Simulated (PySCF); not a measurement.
Structure problem from calculated spectra and properties.

Formula: C3H8O2.

| Item | Value |
| --- | --- |
| 1H NMR | chemical shifts (computed TMS as zero) by class: 3.97 (1 H), 3.92 (1 H), 3.24 (1 H), 1.48 (1 H), 1.25 (3 H), 0.35 (1 H) ppm [GIAO PBE0/pcSseg-2] |
| 13C NMR | chemical shifts (computed TMS as zero) by class: 74.2 (1 C), 70.2 (1 C), 22.3 (1 C) ppm [GIAO PBE0/pcSseg-2] |
| Rotational structure | rotational constants A, B, C: 6.732, 4.212, 3.409 GHz [PBE0-D3(BJ)/def2-TZVP] |
| UV, first state | lowest singlet excitation: 6.81 eV (182 nm, f = 0.005) [TDDFT CAM-B3LYP/aug-cc-pVTZ] |
| Polarisability | 49.1 au [CAM-B3LYP/aug-cc-pVTZ] |
| Dipole | 2.48 D [CAM-B3LYP/aug-cc-pVTZ] |

Gas-phase values; electronic properties from PySCF, density fitting. Levels stand in brackets. Geometry: PBE0-D3(BJ)/def2-TZVP, one conformer, isolated molecule. NMR values are class means; diastereotopic atoms form classes of their own.

Question: What is the compound? Reason from the data.

Answer: Numbering: `[CH3:1][C@H:2]([OH:3])[CH2:4][OH:5]`. Its formula, C3H8O2, gives 0 degrees of unsaturation, so no ring and no π bond. 3 carbons fall into 3 classes; from least to most shielded: carbinol carbon (C–OH) [C2] (74.2 ppm), carbinol carbon (C–OH) [C4] (70.2 ppm), methyl carbon [C1] (22.3 ppm). Hydrogen classes from least to most shielded: 1 H on a carbinol carbon (C–OH), C4 (3.97 ppm), 1 H on a carbinol carbon (C–OH), C2 (3.92 ppm), 1 H on a carbinol carbon (C–OH), C4 (3.24 ppm), 1 H on an alcohol oxygen, O5 (1.48 ppm), 3 H on a methyl carbon, C1 (1.25 ppm, a mean of values up to 1.2 ppm apart in this geometry), 1 H on an alcohol oxygen, O3 (0.35 ppm). The optimised geometry has point group C1 and is an asymmetric top. Structure: 1,2-propanediol, `C[C@H](O)CO`. Computed isomers that give other values at the same levels: `COCOC` (13C chemical shifts (computed TMS as zero) by class: 104.1 (1 C), 57.6 (2 C) ppm); `COCCO` (rotational constant A: 13.116 GHz; this holds for the one conformer computed); `OCCCO` (rotational constant A: 7.654 GHz; this holds for the one conformer computed). The assignments are read from this structure; whether some other isomer fits the data as well wasn't checked. The mirror image fits equally.

Shape of the structure used: `[CH3:1][C@H:2]([OH:3])[CH2:4][OH:5]`: C1–C2–C4–O5 61°, H–O3–C2–C1 43°, H–O5–C4–C2 52°.

Wall time of the runs with 13 atoms in the input: PBE0/pcSseg-2 NMR shielding (2 runs), 14 to 23 s each on 2 threads; TDDFT CAM-B3LYP/aug-cc-pVTZ, 40 s on 2 threads; PBE0-D3(BJ)/def2-TZVP geometry optimisation (3 runs), 52 s to 2.5 min each on 1 to 2 threads. They ran on various AMD EPYC and Intel Xeon processors. This isn't a like-for-like benchmark. The hosts were shared with other jobs, which can slow a run.
